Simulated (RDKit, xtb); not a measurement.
Molecule: SiF4, charge 0, multiplicity 1. SMILES: F[Si](F)(F)F

Atoms: Si1, F2, F3, F4, F5. Bonds: Si1-F2, Si1-F3, Si1-F4, Si1-F5.

Optimised bond length (Å) at several levels: GFN-FF with xtb; MMFF94 with RDKit; UFF with RDKit; GFN1-xTB with xtb; GFN2-xTB with xtb.

```tsv
coordinate	GFN-FF	MMFF94	UFF	GFN1-xTB	GFN2-xTB
Si1-F2	1.581	1.602	?	1.567	1.566
```

Task: One entry is withheld; supply it.

Result: 
- Si1-F2, UFF: 1.686
